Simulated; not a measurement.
Ideal-gas functions of C3H3NO (`OC1=CC=N1`) at 500 K and 1 bar, from a frequency run at PBE0-D4/def2-TZVP.

Molar mass 69.06 g/mol, point group Cs (symmetry number 1), electronic degeneracy 1, moments of inertia 35.56, 91.417, 126.977 u Å². Harmonic wavenumbers (cm⁻¹, unscaled): 223, 399, 481, 581, 678, 735, 834, 951, 977, 1123, 1208, 1264, 1339, 1566, 1755, 3160, 3304, 3802.

Use S(trans) = R[1.5 ln M + 2.5 ln T − 1.1517]; rotational temperatures θ = 24.2544 K / I; S(rot) = R[ln(√π/σ · √(T³/θAθBθC)) + 1.5]; for each mode x = 1.438777 ν̃/T, S = R[x/(eˣ − 1) − ln(1 − e⁻ˣ)] and H = RT x/(eˣ − 1); 1 cm⁻¹ = 0.0119627 kJ/mol; R = 8.31446 J/(mol·K).

Question: By hand: the entropy, in J/(mol·K).

Answer: Translation 172.4. Rotation: θ = 0.6821, 0.2653, 0.191 K, giving 108.7. Vibration, mode by mode: 12.14, 7.61, 6.25, 4.95, 3.96, 3.48, 2.78, 2.13, 2.01, 1.44, 1.18, 1.04, 0.87, 0.51, 0.32, 0.01, 0.01, 0.00, in all 50.7. Electronic 0.0. Sum 331.8 J/(mol·K).

Question: By hand: H − E and G − E in kJ/mol, counted from the electronic energy.

Answer: Zero-point energy ½ × 24380 × 0.0119627 = 145.8; thermal vibration 15.9; translation, rotation and pV give 4 RT = 16.6. H − E = 178.3 kJ/mol, and G − E = 178.3 − 500 × 331.8/1000 = 12.4 kJ/mol.

Vibration gives 15 % of the entropy. The sum counts one conformer and one mirror image; others add a mixing term.

Wall-clock times of runs on this molecule (8 atoms): PBE0-D4/def2-TZVP relaxation, 29 s; PBE0-D4/def2-TZVP vibrational analysis, 1.9 min. They ran on 2 threads of Arm Neoverse V1. The hosts were shared with other jobs. The program was a development build.
